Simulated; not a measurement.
Two isomers of C2H4N2: A = `C=NC=N`, B = `NC1=CN1`.

Calculated with an electronic-structure code (gas phase, PBE0-D4/def2-TZVP geometries, no zero-point term in ΔE). CBS: MP2 limit from def2 TZ/QZ plus the TZ coupled-cluster correction, frozen cores. DFT in def2-TZVPP. B3LYP here is the variant with VWN-RPA as its local correlation; programs differ in this. Each species was taken in one conformer, which may not be the lowest.

Question: Which isomer does CCSD(T)/CBS put lower? Give the gap. (Estimate.)

Answer: the program gave: A, by 50.9 kcal/mol.

Question: Give E(B) − E(A) in kcal/mol with BLYP-D4, CCSD/def2-TZVPP, B3LYP-D4, r2SCAN-D4, LDA (SPW92), CCSD(T)/def2-TZVPP, B3LYP. (An estimate is asked.)

Answer: The calculation gave: BLYP-D4 51.4, CCSD/def2-TZVPP 53.4, B3LYP-D4 51.3, r2SCAN-D4 47.6, LDA (SPW92) 40.1, CCSD(T)/def2-TZVPP 52.9, B3LYP 51.3. None reverses the order clearly.

Question: Does the order hold for the free energy at 298.15 K (harmonic terms from PBE0-D4)? (Best estimate.)

Answer: Computed: Yes: G(B) − G(A) = +50.2 kcal/mol, for one conformer each.

Largest T1 diagnostic: 0.015.

From BLYP to BHLYP (50 % exact exchange), in def2-TZVPP and without D4, E(B) − E(A) moves by +1.7 kcal/mol. In def2-TZVPP, CCSD(T) changes the Hartree–Fock value by −6.7 kcal/mol (the triples alone add −0.5 kcal/mol) and MP2 changes it by −10.2 kcal/mol.

Wall-clock times of runs on species here (8 atoms): BLYP-D4/def2-TZVPP single point (2 runs), 1.9 to 2.1 s each; B3LYP-D4/def2-TZVPP single point (2 runs), 2.9 to 3.7 s each; PBE0-D4/def2-TZVP relaxation (2 runs), 19 to 35 s each; PBE0-D4/def2-TZVP vibrational analysis (2 runs), 77 s each. They ran on 2 threads of Arm Neoverse V1 (where recorded). Some hosts were shared, and the program was a development build.
